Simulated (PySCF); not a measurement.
Isomers of C4H6O. Method: PBE0-D3(BJ)/def2-SVP geometry optimisation, gas phase (PySCF). Energies are electronic, without zero-point or thermal terms, for one conformer each. No frequencies were run at this level. Point groups hold within 0.08 Å.

Question: Order them by energy at this level, lowest first, and give relative energies in kcal/mol.
A. `[OH:1][C@H:2]1[CH:3]=[CH:4][CH2:5]1` with H–O1–C2–C3 -44°
B. `[O:1]=[C:2]1[CH2:3][CH2:4][CH2:5]1` with O1–C2–C3–C4 166°, C2–C3–C4–C5 10°, C3–C4–C5–C2 -10°, O1–C2–C5–C4 -166°
C. `[CH2:1]=[C:2]=[CH:3][O:4][CH3:5]` with C2–C3–O4–C5 -161°
D. `[CH2:1]=[CH:2][O:3][CH:4]=[CH2:5]` with C1–C2–O3–C4 -177°, C2–O3–C4–C5 179° (vinyl ether)
E. 2,3-dihydrofuran, `C1=COCC1`
F. `[CH2:1]=[C:2]([CH3:3])[CH:4]=[O:5]` with C1–C2–C4–O5 179° (methacrolein)
G. `[CH3:1][C:2]1=[CH:3][C@@H:4]1[OH:5]` with C3–C4–O5–H -26°
H. `[OH:1][C@:2]12[CH2:3][C@H:4]1[CH2:5]2` with H–O1–C2–C3 -97°
I. `[CH2:1]=[CH:2][C@@H:3]1[CH2:4][O:5]1` with C1–C2–C3–C4 -145° (butadiene monoxide)
J. `[OH:1][CH2:2][CH:3]1[CH:4]=[CH:5]1` with H–O1–C2–C3 -55°, O1–C2–C3–C4 89°
K. `[OH:1][C@H:2]1[C@H:3]2[CH2:4][C@@H:5]12` with H–O1–C2–C3 -143°

Answer: B (0.0), F (1.9), E (4.7), A (24.6), D (25.2), I (29.1), K (33.9), H (36.3), G (39.6), C (43.6), J (51.1).

As drawn, the lowest has a four-membered ring and a C=O bond, which the highest lacks; the highest has a three-membered ring, an O–H bond and a C=C bond outside aromatic rings, which the lowest lacks. Neighbours under 2.5 kcal/mol apart (O=C1CCC1 and C=C(C)C=O; O[C@H]1C=CC1 and C=COC=C; O[C@H]1[C@H]2C[C@@H]12 and O[C@]12C[C@H]1C2) can change places with a better method, another conformer or zero-point energy.

```tsv
SMILES	E (Eh)	E rel (kcal/mol)	dipole (D)	point group	A, B, C (MHz)
O=C1CCC1	-230.80053	0.0	2.76	Cs	10840, 4852, 3610
C=C(C)C=O	-230.79745	1.9	2.71	near Cs	8655, 4423, 2981
C1=COCC1	-230.79311	4.7	1.11	Cs	8158, 7844, 4211
O[C@H]1C=CC1	-230.76130	24.6	1.51	–	10931, 4857, 3818
C=COC=C	-230.76042	25.2	1.34	–	35180, 2520, 2352
C=C[C@@H]1CO1	-230.75411	29.1	1.80	C1	17754, 3132, 3048
O[C@H]1[C@H]2C[C@@H]12	-230.74648	33.9	1.85	–	11201, 4885, 4513
O[C@]12C[C@H]1C2	-230.74275	36.3	1.02	Cs	8809, 5842, 4386
CC1=C[C@@H]1O	-230.73749	39.6	2.28	C1	10570, 3815, 3126
C=C=COC	-230.73107	43.6	1.53	C1	34719, 2290, 2230
OCC1C=C1	-230.71915	51.1	2.14	C1	15304, 3294, 2977
```

Run times: 11 timed runs behind this (PBE0-D3(BJ)/def2-SVP geometry optimisation; inputs of 11 atoms) took 14 to 37 s of wall time each (median 21 s), on one thread of Arm Neoverse V2 or Intel Xeon Platinum 8488C (where recorded). Some hosts were shared, so the times are rough.
